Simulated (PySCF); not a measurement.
A molecule has these computed properties:

- orbital gap (M06-2X/def2-TZVPD, PySCF; gas phase, geometry PBE-D3(BJ)/def2-TZVPD): 10.43 eV
- mean static polarisability (PBE0/def2-TZVPD, PySCF; gas phase, geometry ωB97X-D3(BJ)/def2-TZVPD): 23.0 bohr³
- mean static polarisability (PBE/def2-TZVPD, PySCF; gas phase, geometry PBE0-D3(BJ)/def2-TZVPD): 23.5 bohr³
- highest occupied level (M06-2X/def2-TZVPD, PySCF; gas phase, geometry PBE-D3(BJ)/def2-TZVPD): -9.69 eV
- dipole moment (PBE0/def2-TZVPD, PySCF; gas phase, geometry ωB97X-D3(BJ)/def2-TZVPD): 0.00 D
- dipole moment (M06-2X/def2-TZVPD, PySCF; gas phase, geometry PBE-D3(BJ)/def2-TZVPD): 0.00 D
- mean static polarisability (M06-2X/def2-TZVPD, PySCF; gas phase, geometry PBE-D3(BJ)/def2-TZVPD): 23.2 bohr³
- highest occupied level (PBE/def2-TZVPD, PySCF; gas phase, geometry PBE0-D3(BJ)/def2-TZVPD): -7.19 eV
- orbital gap (PBE/def2-TZVPD, PySCF; gas phase, geometry PBE0-D3(BJ)/def2-TZVPD): 6.90 eV

Question: Which substance is it?
A. CHF (SMILES [CH]F)
B. CH4Se2 (SMILES C[Se][SeH])
C. C2H2 (SMILES C#C)
D. C2H5O+ (SMILES CC=[OH+])

Answer: C, C2H2 (SMILES C#C). The others differ: C2H5O+ (SMILES CC=[OH+]) has highest occupied level -15.76 eV (PBE/def2-TZVPD, PySCF; gas phase, geometry B3LYP-D3(BJ)/def2-TZVP) and orbital gap 5.86 eV (PBE/def2-TZVPD, PySCF; gas phase, geometry B3LYP-D3(BJ)/def2-TZVP); CHF (SMILES [CH]F) has dipole moment 1.47 D (PBE0/def2-TZVPD, PySCF; gas phase, geometry PBE-D3(BJ)/def2-TZVPD) and orbital gap 1.59 eV (PBE/def2-TZVPD, PySCF; gas phase, geometry B3LYP-D3(BJ)/def2-TZVPD); CH4Se2 (SMILES C[Se][SeH]) has orbital gap 3.13 eV (PBE/def2-TZVPD, PySCF; gas phase, geometry B3LYP-D3(BJ)/def2-SVP) and highest occupied level -5.57 eV (PBE/def2-TZVPD, PySCF; gas phase, geometry B3LYP-D3(BJ)/def2-SVP).
